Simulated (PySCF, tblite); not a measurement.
# C3H12N2O, a solvent cluster: infrared bands, interaction energy, NMR shifts and electronic excitations, part 4 of 4

tblite 0.8.0 and PySCF 2.14.0. Atoms count from 0, parts from 1. The steps go on from the part before.

## 8. Counterpoise and decomposition: BHandHLYP/def2-SVP

The job: settings as JSON, then the geometry in Å.

```
{"job": {"kind": "inter", "xc": "BHandHLYP", "basis": "def2-SVP", "grid": 1, "scf": {"guess": "minao"}}, "charge": 0, "multiplicity": 1, "parts": [{"atoms": "0-3", "charge": 0, "multiplicity": 1}, {"atoms": "4-7", "charge": 0, "multiplicity": 1}, {"atoms": "8-17", "charge": 0, "multiplicity": 1}]}
N      0.058689    -1.576489     1.076530
H     -0.820139    -2.004003     1.327365
H      0.083051    -0.640089     1.451334
H      0.107234    -1.516467     0.061024
N      0.555027    -1.666242    -1.893024
H     -0.212917    -1.888041    -2.508304
H      1.050829    -0.871283    -2.266756
H      1.187150    -2.454961    -1.875579
C      1.815307    -5.642386     0.592455
C      2.301219    -4.328819     0.023680
C      2.719621    -3.301886     1.035650
O      2.323377    -4.118936    -1.163136
H      1.381069    -6.251571    -0.197653
H      2.660429    -6.170770     1.033093
H      1.079007    -5.464256     1.374386
H      3.436246    -2.612160     0.594902
H      3.124645    -3.754655     1.937837
H      1.819104    -2.732439     1.301974
```

Level: BHandHLYP/def2-SVP interaction energy, counterpoise and uncorrected, gas phase.

The program printed:

```text
part 1, own basis, geometry of the cluster
final grid: 12536 points
cycle   1  E = -56.4496107361  dE = -1.068e-01  |g| = 3.079e-01  |ddm| = 1.596e+00
cycle   2  E = -56.4557591883  dE = -6.148e-03  |g| = 2.657e-01  |ddm| = 3.976e-01
cycle   3  E = -56.4705932913  dE = -1.483e-02  |g| = 1.772e-02  |ddm| = 1.949e-01
cycle   4  E = -56.4706635986  dE = -7.031e-05  |g| = 2.336e-03  |ddm| = 1.382e-02
cycle   5  E = -56.4706654704  dE = -1.872e-06  |g| = 2.650e-04  |ddm| = 3.141e-03
cycle   6  E = -56.4706655244  dE = -5.403e-08  |g| = 5.422e-05  |ddm| = 7.494e-04
cycle   7  E = -56.4706655270  dE = -2.598e-09  |g| = 4.807e-06  |ddm| = 2.262e-04
cycle   8  E = -56.4706655271  dE = -2.085e-11  |g| = 8.407e-07  |ddm| = 2.350e-05
converged SCF energy = -56.4706655271

part 2, own basis, geometry of the cluster
final grid: 12536 points
cycle   1  E = -56.4495570871  dE = -1.012e-01  |g| = 3.091e-01  |ddm| = 1.599e+00
cycle   2  E = -56.4557798724  dE = -6.223e-03  |g| = 2.663e-01  |ddm| = 3.988e-01
cycle   3  E = -56.4706623476  dE = -1.488e-02  |g| = 1.757e-02  |ddm| = 1.950e-01
cycle   4  E = -56.4707313616  dE = -6.901e-05  |g| = 2.328e-03  |ddm| = 1.370e-02
cycle   5  E = -56.4707332046  dE = -1.843e-06  |g| = 2.623e-04  |ddm| = 3.105e-03
cycle   6  E = -56.4707332569  dE = -5.228e-08  |g| = 5.317e-05  |ddm| = 7.343e-04
cycle   7  E = -56.4707332594  dE = -2.502e-09  |g| = 4.531e-06  |ddm| = 2.221e-04
cycle   8  E = -56.4707332594  dE = -1.948e-11  |g| = 5.176e-07  |ddm| = 2.365e-05
converged SCF energy = -56.4707332594

part 3, own basis, geometry of the cluster
final grid: 35552 points
cycle   1  E = -192.7676143705  dE =  4.843e-01  |g| = 7.593e-01  |ddm| = 3.038e+00
cycle   2  E = -192.6266213689  dE =  1.410e-01  |g| = 1.182e+00  |ddm| = 2.366e+00
cycle   3  E = -192.8919722377  dE = -2.654e-01  |g| = 6.590e-02  |ddm| = 1.642e+00
cycle   4  E = -192.8929822357  dE = -1.010e-03  |g| = 3.273e-02  |ddm| = 1.098e-01
cycle   5  E = -192.8932677459  dE = -2.855e-04  |g| = 4.878e-03  |ddm| = 4.304e-02
cycle   6  E = -192.8932754007  dE = -7.655e-06  |g| = 1.686e-03  |ddm| = 1.330e-02
cycle   7  E = -192.8932762126  dE = -8.119e-07  |g| = 5.942e-04  |ddm| = 5.821e-03
cycle   8  E = -192.8932762989  dE = -8.622e-08  |g| = 1.170e-04  |ddm| = 8.031e-04
cycle   9  E = -192.8932763022  dE = -3.332e-09  |g| = 1.340e-05  |ddm| = 2.033e-04
cycle  10  E = -192.8932763022  dE = -5.025e-11  |g| = 3.829e-06  |ddm| = 1.848e-05
converged SCF energy = -192.8932763022

part 1, own basis, relaxed alone
final grid: 12536 points
cycle   1  E = -56.4494856121  dE = -1.004e-01  |g| = 3.094e-01  |ddm| = 1.600e+00
cycle   2  E = -56.4557094382  dE = -6.224e-03  |g| = 2.665e-01  |ddm| = 3.984e-01
cycle   3  E = -56.4706029974  dE = -1.489e-02  |g| = 1.745e-02  |ddm| = 1.947e-01
cycle   4  E = -56.4706711272  dE = -6.813e-05  |g| = 2.321e-03  |ddm| = 1.363e-02
cycle   5  E = -56.4706729481  dE = -1.821e-06  |g| = 2.616e-04  |ddm| = 3.081e-03
cycle   6  E = -56.4706729996  dE = -5.148e-08  |g| = 5.276e-05  |ddm| = 7.266e-04
cycle   7  E = -56.4706730021  dE = -2.464e-09  |g| = 4.504e-06  |ddm| = 2.206e-04
cycle   8  E = -56.4706730021  dE = -1.970e-11  |g| = 4.087e-07  |ddm| = 2.388e-05
converged SCF energy = -56.4706730021

part 2, own basis, relaxed alone: E = -56.4706730021 (as before)

part 3, own basis, relaxed alone
final grid: 35552 points
cycle   1  E = -192.7696164452  dE =  4.850e-01  |g| = 7.554e-01  |ddm| = 3.040e+00
cycle   2  E = -192.6349743086  dE =  1.346e-01  |g| = 1.166e+00  |ddm| = 2.344e+00
cycle   3  E = -192.8923843918  dE = -2.574e-01  |g| = 6.535e-02  |ddm| = 1.622e+00
cycle   4  E = -192.8933765110  dE = -9.921e-04  |g| = 3.243e-02  |ddm| = 1.088e-01
cycle   5  E = -192.8936565941  dE = -2.801e-04  |g| = 4.799e-03  |ddm| = 4.301e-02
cycle   6  E = -192.8936640000  dE = -7.406e-06  |g| = 1.669e-03  |ddm| = 1.301e-02
cycle   7  E = -192.8936647908  dE = -7.907e-07  |g| = 5.960e-04  |ddm| = 5.799e-03
cycle   8  E = -192.8936648777  dE = -8.696e-08  |g| = 1.116e-04  |ddm| = 8.226e-04
cycle   9  E = -192.8936648807  dE = -3.017e-09  |g| = 1.124e-05  |ddm| = 1.941e-04
cycle  10  E = -192.8936648808  dE = -3.411e-11  |g| = 1.239e-06  |ddm| = 1.545e-05
converged SCF energy = -192.8936648808

cluster
final grid: 60624 points
cycle   1  E = -305.7092493966  dE =  3.138e-01  |g| = 8.279e-01  |ddm| = 3.800e+00
cycle   2  E = -305.6093627488  dE =  9.989e-02  |g| = 1.137e+00  |ddm| = 2.125e+00
cycle   3  E = -305.8529955084  dE = -2.436e-01  |g| = 1.243e-01  |ddm| = 1.454e+00
cycle   4  E = -305.8561005197  dE = -3.105e-03  |g| = 4.463e-02  |ddm| = 1.277e-01
cycle   5  E = -305.8565401780  dE = -4.397e-04  |g| = 7.740e-03  |ddm| = 5.716e-02
cycle   6  E = -305.8565559182  dE = -1.574e-05  |g| = 2.829e-03  |ddm| = 1.208e-02
cycle   7  E = -305.8565580593  dE = -2.141e-06  |g| = 8.523e-04  |ddm| = 6.189e-03
cycle   8  E = -305.8565583005  dE = -2.412e-07  |g| = 1.816e-04  |ddm| = 2.533e-03
cycle   9  E = -305.8565583082  dE = -7.768e-09  |g| = 6.417e-05  |ddm| = 2.919e-04
cycle  10  E = -305.8565583092  dE = -9.618e-10  |g| = 1.504e-05  |ddm| = 9.290e-05
converged SCF energy = -305.8565583092

part 1 in the basis of the cluster
final grid: 60624 points
cycle   1  E = -56.4738873705  dE = -3.217e-03  |g| = 1.444e-02  |ddm| = 3.723e-01
cycle   2  E = -56.4740103845  dE = -1.230e-04  |g| = 7.712e-03  |ddm| = 5.762e-02
cycle   3  E = -56.4740258928  dE = -1.551e-05  |g| = 3.454e-03  |ddm| = 1.328e-02
cycle   4  E = -56.4740294174  dE = -3.525e-06  |g| = 1.453e-04  |ddm| = 6.162e-03
cycle   5  E = -56.4740294287  dE = -1.133e-08  |g| = 3.290e-05  |ddm| = 2.792e-04
cycle   6  E = -56.4740294290  dE = -3.426e-10  |g| = 3.330e-06  |ddm| = 3.841e-05
converged SCF energy = -56.4740294290

part 2 in the basis of the cluster
final grid: 60624 points
cycle   1  E = -56.4739958970  dE = -3.256e-03  |g| = 1.465e-02  |ddm| = 2.871e-01
cycle   2  E = -56.4741188177  dE = -1.229e-04  |g| = 7.994e-03  |ddm| = 4.450e-02
cycle   3  E = -56.4741352834  dE = -1.647e-05  |g| = 3.427e-03  |ddm| = 1.061e-02
cycle   4  E = -56.4741387991  dE = -3.516e-06  |g| = 1.382e-04  |ddm| = 5.181e-03
cycle   5  E = -56.4741388097  dE = -1.065e-08  |g| = 2.992e-05  |ddm| = 2.565e-04
cycle   6  E = -56.4741388100  dE = -2.723e-10  |g| = 3.290e-06  |ddm| = 3.286e-05
converged SCF energy = -56.4741388100

part 3 in the basis of the cluster
final grid: 60624 points
cycle   1  E = -192.8951243821  dE = -1.837e-03  |g| = 9.319e-03  |ddm| = 2.272e-01
cycle   2  E = -192.8951709456  dE = -4.656e-05  |g| = 6.223e-03  |ddm| = 3.440e-02
cycle   3  E = -192.8951771018  dE = -6.156e-06  |g| = 3.537e-03  |ddm| = 9.809e-03
cycle   4  E = -192.8951797776  dE = -2.676e-06  |g| = 6.651e-04  |ddm| = 4.402e-03
cycle   5  E = -192.8951798901  dE = -1.125e-07  |g| = 8.681e-05  |ddm| = 7.723e-04
cycle   6  E = -192.8951798950  dE = -4.929e-09  |g| = 2.558e-05  |ddm| = 2.715e-04
cycle   7  E = -192.8951798954  dE = -4.275e-10  |g| = 9.685e-06  |ddm| = 6.535e-05
converged SCF energy = -192.8951798954

Interaction energy (kcal/mol)
  counterpoise       -8.290
  uncorrected       -13.718
  dispersion part     0.000
  deformation         0.211
  binding            -8.079

Decomposition of the uncorrected value (kcal/mol)
  electrostatic     -18.468
  Pauli              17.984
  orbital           -13.235
  dispersion          0.000

Charge of each part in the cluster: 0.000 0.016 -0.016
```

It took 22 s on 1 thread of Arm Neoverse N1, shared host; peak memory 0.57 GiB.

In short: -8.29 kcal/mol with counterpoise, basis-set superposition error 5.43.

## 9. Counterpoise and decomposition: minimum 2 of the search, PBE0-D3(BJ)/def2-SVPD

The job: settings as JSON, then the geometry in Å.

```
{"job": {"kind": "inter", "xc": "PBE0", "basis": "def2-SVPD", "disp": "d3bj"}, "charge": 0, "multiplicity": 1, "parts": [{"atoms": "0-3", "charge": 0, "multiplicity": 1}, {"atoms": "4-7", "charge": 0, "multiplicity": 1}, {"atoms": "8-17", "charge": 0, "multiplicity": 1}]}
N     -0.737128    -0.711184     0.450417
H     -1.387127    -1.113275    -0.208890
H     -0.934789     0.275396     0.526004
H      0.199051    -0.818917     0.070740
N      1.987044    -0.853038    -0.917555
H      2.160954    -1.774951    -1.286551
H      1.956133    -0.196263    -1.681780
H      2.743313    -0.601455    -0.300238
C     -1.681628    -2.206103     3.229711
C     -1.192529    -1.019566     4.021109
C      0.245081    -0.636585     3.754783
O     -1.890850    -0.411982     4.787197
H     -2.722148    -2.416235     3.467918
H     -1.579604    -1.974634     2.167439
H     -1.065662    -3.077825     3.445729
H      0.503523     0.258158     4.317087
H      0.374429    -0.456194     2.687897
H      0.901987    -1.455431     4.045183
```

Level: PBE0-D3(BJ)/def2-SVPD interaction energy, counterpoise and uncorrected, gas phase.

The program printed:

```text
part 1, own basis, geometry of the cluster
coarse grid: 2928 points
cycle   1  E = -56.4237523342  dE = -9.517e-02  |g| = 3.471e-01  |ddm| = 1.805e+00
cycle   2  E = -56.4025299998  dE =  2.122e-02  |g| = 4.690e-01  |ddm| = 1.083e+00
cycle   3  E = -56.4514818281  dE = -4.895e-02  |g| = 1.497e-02  |ddm| = 5.285e-01
cycle   4  E = -56.4515302877  dE = -4.846e-05  |g| = 2.193e-03  |ddm| = 1.334e-02
cycle   5  E = -56.4515312806  dE = -9.929e-07  |g| = 3.097e-04  |ddm| = 4.787e-03
final grid: 27112 points
cycle   6  E = -56.4533754510  dE = -3.781e-06  |g| = 5.318e-03  |ddm| = 1.162e-02
cycle   7  E = -56.4533704834  dE =  4.968e-06  |g| = 7.209e-03  |ddm| = 1.324e-02
cycle   8  E = -56.4533816039  dE = -1.112e-05  |g| = 6.636e-05  |ddm| = 7.551e-03
cycle   9  E = -56.4533816050  dE = -1.136e-09  |g| = 1.945e-05  |ddm| = 1.309e-04
cycle  10  E = -56.4533816051  dE = -1.026e-10  |g| = 1.254e-06  |ddm| = 2.042e-05
converged SCF energy = -56.4533816051

part 2, own basis, geometry of the cluster
coarse grid: 2928 points
cycle   1  E = -56.4233157526  dE = -8.999e-02  |g| = 3.495e-01  |ddm| = 1.815e+00
cycle   2  E = -56.4021196818  dE =  2.120e-02  |g| = 4.707e-01  |ddm| = 1.078e+00
cycle   3  E = -56.4513270209  dE = -4.921e-02  |g| = 1.455e-02  |ddm| = 5.261e-01
cycle   4  E = -56.4513727242  dE = -4.570e-05  |g| = 2.218e-03  |ddm| = 1.324e-02
cycle   5  E = -56.4513737388  dE = -1.015e-06  |g| = 3.153e-04  |ddm| = 4.783e-03
final grid: 27112 points
cycle   6  E = -56.4532432347  dE = -3.879e-06  |g| = 5.226e-03  |ddm| = 1.340e-02
cycle   7  E = -56.4532385795  dE =  4.655e-06  |g| = 7.041e-03  |ddm| = 1.224e-02
cycle   8  E = -56.4532491659  dE = -1.059e-05  |g| = 7.680e-05  |ddm| = 7.389e-03
cycle   9  E = -56.4532491674  dE = -1.520e-09  |g| = 2.139e-05  |ddm| = 9.268e-05
cycle  10  E = -56.4532491675  dE = -1.265e-10  |g| = 1.209e-06  |ddm| = 3.438e-05
converged SCF energy = -56.4532491675

part 3, own basis, geometry of the cluster
coarse grid: 8064 points
cycle   1  E = -192.6469313531  dE =  3.885e-01  |g| = 7.432e-01  |ddm| = 3.743e+00
cycle   2  E = -192.3023599515  dE =  3.446e-01  |g| = 1.517e+00  |ddm| = 2.041e+00
cycle   3  E = -192.7598972309  dE = -4.575e-01  |g| = 1.435e-01  |ddm| = 1.469e+00
cycle   4  E = -192.7646275665  dE = -4.730e-03  |g| = 4.255e-02  |ddm| = 2.014e-01
cycle   5  E = -192.7650550966  dE = -4.275e-04  |g| = 4.429e-03  |ddm| = 5.078e-02
cycle   6  E = -192.7650584992  dE = -3.403e-06  |g| = 1.528e-03  |ddm| = 6.592e-03
final grid: 77064 points
cycle   7  E = -192.7989932331  dE = -5.289e-06  |g| = 1.192e-02  |ddm| = 7.509e-02
cycle   8  E = -192.7989158292  dE =  7.740e-05  |g| = 2.322e-02  |ddm| = 2.920e-02
cycle   9  E = -192.7990213000  dE = -1.055e-04  |g| = 1.667e-03  |ddm| = 1.910e-02
cycle  10  E = -192.7990219157  dE = -6.157e-07  |g| = 9.995e-05  |ddm| = 1.786e-03
cycle  11  E = -192.7990219182  dE = -2.556e-09  |g| = 2.913e-05  |ddm| = 3.055e-04
cycle  12  E = -192.7990219184  dE = -2.290e-10  |g| = 8.235e-06  |ddm| = 6.665e-05
converged SCF energy = -192.7990219184

part 1, own basis, relaxed alone: E = -56.4532895051 (as before)

part 2, own basis, relaxed alone: E = -56.4532895051 (as before)

part 3, own basis, relaxed alone: E = -192.7990447227 (as before)

cluster
final grid: 131280 points
cycle   1  E = -305.7150639073  dE = -1.241e-02  |g| = 4.717e-02  |ddm| = 2.889e+00
cycle   2  E = -305.7146290221  dE =  4.349e-04  |g| = 7.013e-02  |ddm| = 2.774e-01
cycle   3  E = -305.7156175244  dE = -9.885e-04  |g| = 1.356e-02  |ddm| = 7.347e-02
cycle   4  E = -305.7156494907  dE = -3.197e-05  |g| = 4.285e-03  |ddm| = 1.787e-02
cycle   5  E = -305.7156531127  dE = -3.622e-06  |g| = 9.642e-04  |ddm| = 6.296e-03
cycle   6  E = -305.7156533391  dE = -2.264e-07  |g| = 2.153e-04  |ddm| = 2.710e-03
cycle   7  E = -305.7156533494  dE = -1.031e-08  |g| = 5.796e-05  |ddm| = 3.685e-04
cycle   8  E = -305.7156533501  dE = -7.153e-10  |g| = 1.704e-05  |ddm| = 8.407e-05
converged SCF energy = -305.7156533501

part 1 in the basis of the cluster
final grid: 131280 points
cycle   1  E = -56.4552253439  dE = -1.850e-03  |g| = 4.356e-03  |ddm| = 1.725e+00
cycle   2  E = -56.4552365218  dE = -1.118e-05  |g| = 2.167e-03  |ddm| = 1.287e-01
cycle   3  E = -56.4552370755  dE = -5.538e-07  |g| = 1.675e-03  |ddm| = 8.932e-03
cycle   4  E = -56.4552376848  dE = -6.092e-07  |g| = 2.634e-05  |ddm| = 4.082e-03
cycle   5  E = -56.4552376851  dE = -3.376e-10  |g| = 1.123e-05  |ddm| = 1.745e-04
converged SCF energy = -56.4552376851

part 2 in the basis of the cluster
final grid: 131280 points
cycle   1  E = -56.4544295381  dE = -1.183e-03  |g| = 3.993e-03  |ddm| = 1.733e+00
cycle   2  E = -56.4544377278  dE = -8.190e-06  |g| = 2.717e-03  |ddm| = 1.529e-01
cycle   3  E = -56.4544390552  dE = -1.327e-06  |g| = 1.327e-03  |ddm| = 1.063e-02
cycle   4  E = -56.4544394462  dE = -3.910e-07  |g| = 1.741e-05  |ddm| = 6.276e-03
cycle   5  E = -56.4544394464  dE = -1.915e-10  |g| = 6.443e-06  |ddm| = 1.379e-04
converged SCF energy = -56.4544394464

part 3 in the basis of the cluster
final grid: 131280 points
cycle   1  E = -192.7994057528  dE = -3.825e-04  |g| = 1.161e-03  |ddm| = 1.099e+00
cycle   2  E = -192.7994062590  dE = -5.062e-07  |g| = 4.657e-04  |ddm| = 4.680e-02
cycle   3  E = -192.7994062141  dE =  4.490e-08  |g| = 6.823e-04  |ddm| = 2.479e-03
cycle   4  E = -192.7994063049  dE = -9.082e-08  |g| = 7.370e-05  |ddm| = 6.641e-04
cycle   5  E = -192.7994063062  dE = -1.238e-09  |g| = 4.704e-06  |ddm| = 1.001e-04
cycle   6  E = -192.7994063062  dE = -5.343e-12  |g| = 1.761e-06  |ddm| = 1.575e-05
converged SCF energy = -192.7994063062

Interaction energy (kcal/mol)
  counterpoise       -5.963
  uncorrected        -8.121
  dispersion part    -1.840
  deformation        -0.026
  binding            -5.989

Decomposition of the uncorrected value (kcal/mol)
  electrostatic     -14.260
  Pauli              16.135
  orbital            -8.155
  dispersion         -1.840

Charge of each part in the cluster: -0.001 0.026 -0.025
```

Run time: 78 s. Hardware: 1 thread of Arm Neoverse N1, shared host; peak memory 0.66 GiB.

Counterpoise interaction energy: -5.96 kcal/mol.

## 10. Comparing the runs

Energies in kcal/mol, with wall time:

| run | counterpoise | BSSE | electrostatic | Pauli | orbital | dispersion | time |
| --- | --- | --- | --- | --- | --- | --- | --- |
| PBE0-D3(BJ)/def2-SVPD | -9.98 | 2.35 | -19.88 | 21.88 | -12.05 | -2.29 | 2.5 min |
| BHandHLYP/def2-SVP | -8.29 | 5.43 | -18.47 | 17.98 | -13.23 | – | 22 s |
| minimum 2 of the search, PBE0-D3(BJ)/def2-SVPD | -5.96 | 2.16 | -14.26 | 16.13 | -8.16 | -1.84 | 78 s |

## 11. Results

The summary covers parts 1 to 4.

```
                                                   quantity                                                                                        value
                                  binding energy (GFN1-xTB)                                                                              -10.13 kcal/mol
                  strongest single infrared mode (GFN1-xTB)                                                                                    1791 cm⁻¹
   interaction energy, counterpoise (PBE0-D3(BJ)/def2-SVPD)                                                                               -9.98 kcal/mol
                                        superposition error                                                                                2.35 kcal/mol
                          binding energy (with deformation)                                                                               -9.96 kcal/mol
            ΔG of binding, 298 K, 1 atm (xTB thermal terms)                                                                                +8.9 kcal/mol
                         shieldings of C, H (PBE0/pcSseg-1)  C9 -30.2, C10 151.3, C8 152.7, H17 24.9, H3 26.7, H14 29.3, H13 29.5, H16 29.6 ppm and more
                            largest proton shift on binding                                                                                H3, +5.05 ppm
                             lowest singlet (PBE0/def2-SVP)                                                                  4.61 eV (269 nm), f = 0.001
                   brightest single state of those computed                                                                  state 6, 7.65 eV, f = 0.080
                                             lowest triplet                                                                                      4.00 eV
range of the interaction energy over the runs of this table                                                                      -9.98 to -5.96 kcal/mol
                                                       runs                                            8, of which 1 failed and 0 ended on unsound input
```

In the structure that the search hands on, at its xTB geometry, the leading contact, judged by the atoms' radii, is H3···N4 (hydrogen bond, 2.01 Å). Further contacts there: H17···N0 (weak hydrogen bond, 2.12 Å), H7···O11 (hydrogen bond, 2.14 Å). No mode is imaginary at GFN1-xTB; the softest lies at 18 cm⁻¹. The attractive terms split as electrostatic 58 %, orbital 35 %, dispersion 7 %, against 21.88 kcal/mol of Pauli repulsion. The terms sum to the uncorrected energy, so the orbital term holds the superposition error. The superposition error is 24 % of the corrected value, so this basis is small for the task. Pairs sum to -8.48 kcal/mol; the many-body rest, -1.50, is cooperative. With harmonic xTB thermal terms the free energy of binding in the gas phase is about +8.9 kcal/mol; soft modes make that rough. The geometry is that of tight binding, not a minimum at this level, so the binding values are rough. A part with a negative deformation was relaxed at another level. On binding (GIAO PBE0/pcSseg-1 NMR shielding, non-relativistic, gas phase), H3 moves most among the protons, 5.05 ppm downfield. The lowest singlet, at 4.61 eV, is HOMO−1→LUMO 0.77, HOMO→LUMO 0.21 and is dark; of the 6 states computed, the strongest absorption comes from state 6 at 7.65 eV (the last computed, so partners may be missing). The lowest triplet lies 0.61 eV below the lowest singlet (triplets in Tamm-Dancoff, singlets in full TDDFT). The basis of PBE0/def2-SVP has no diffuse functions, so Rydberg states are missing and the high states are unreliable. The interaction energy runs from -9.98 (PBE0-D3(BJ)/def2-SVPD) to -5.96 kcal/mol (minimum 2 of the search, PBE0-D3(BJ)/def2-SVPD). Some runs hold a dispersion term and some don't.
